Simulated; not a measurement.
The input, for the program:

```yaml
crystal:
  periodic: [false, false, false]
  atoms:
    - {symbol: O, position_ang: [0.002337, -0.001845, 1.233496]}
    - {symbol: Ga, position_ang: [0.001504, -0.017987, -0.507357]}
    - {symbol: Si, position_ang: [0.049468, 0.041323, -2.885170]}
    - {symbol: H, position_ang: [-0.053309, -0.021491, 2.159032]}
basis:
  gaussian: {orbitals: "6-31G*"}
magnetization: {spin_polarized: false}
hamiltonian: {pseudopotentials: {relativity: none}}
correlation: {method: ccsd, electrons: outside_noble_gas}
output: {forces: true}
```

```sh
$ dft run in.yaml --threads 1 --pin off --events-out ev --progress --plain --max-ram 2393MiB
```

Log:

```
633 factors; integrals over basis functions are off by at most 1.0e-3 eV
mean field evaluation 1: about -62235.9476 eV, gradient 3.7e1 eV
mean field evaluation 2: about -62236.0149 eV, gradient 3.8e1 eV
mean field evaluation 4: about -62238.8527 eV, gradient 2.1e0 eV
mean field evaluation 8: about -62238.8937 eV, gradient 3.5e-1 eV
mean field evaluation 16: about -62238.8958 eV, gradient 1.4e-2 eV
mean field evaluation 32: about -62238.8958 eV, gradient 3.3e-4 eV
mean field evaluation 64: about -62238.8958 eV, gradient 5.3e-4 eV
mean field evaluation 96: about -62238.8955 eV, gradient 6.4e-2 eV
mean field evaluation 128: about -62238.8950 eV, gradient 2.6e-1 eV
mean field evaluation 160: about -62238.8958 eV, gradient 7.2e-3 eV
...
cycle   6  -8.86235735 eV  change   -1.2e-9 eV  update   1.1e-8
cycle   7  -8.86235735 eV  change   1.6e-10 eV  update   1.1e-8
cycle   8  -8.86235735 eV  change   -1.6e-9 eV  update   1.1e-8
cycle   9  -8.86235735 eV  change   -1.1e-9 eV  update   1.1e-8
cycle  10  -8.86235735 eV  change   -2.1e-9 eV  update   9.8e-9
cycle  11  -8.86235735 eV  change    3.2e-9 eV  update   8.5e-9
cycle  12  -8.86235735 eV  change    3.8e-9 eV  update   6.4e-9
cycle  13  -8.86235735 eV  change    1.6e-9 eV  update   3.5e-9
cycle  14  -8.86235735 eV  change   6.7e-11 eV  update   1.7e-9
the calculation of the forces begins
mean field evaluation 288: about -62238.7800 eV, gradient 7.9e-1 eV
Total energy: -62247.75818851 eV, -2287.5629203819 hartree
Atom 0 at     0.002337    -0.001845     1.233496 Å, force     0.232809     0.101079    -1.668738 eV/Å
Atom 1 at     0.001504    -0.017987    -0.507357 Å, force    -0.042171    -0.015412    -0.130294 eV/Å
Atom 2 at     0.049468     0.041323    -2.885170 Å, force     0.000070    -0.003400    -0.032897 eV/Å
Atom 3 at    -0.053309    -0.021491     2.159032 Å, force    -0.190708    -0.082267     1.831928 eV/Å
Dipole moment:    -0.025150    -0.019811     0.457354 e Å
```

Forces (eV/Å):
```
O    0.233  0.101 -1.669
Ga  -0.042 -0.015 -0.130
Si   0.000 -0.003 -0.033
H   -0.191 -0.082  1.832
```

Ran on 1 thread of Arm Neoverse N1, shared host: 29 s wall, 0.17 GiB peak host memory.
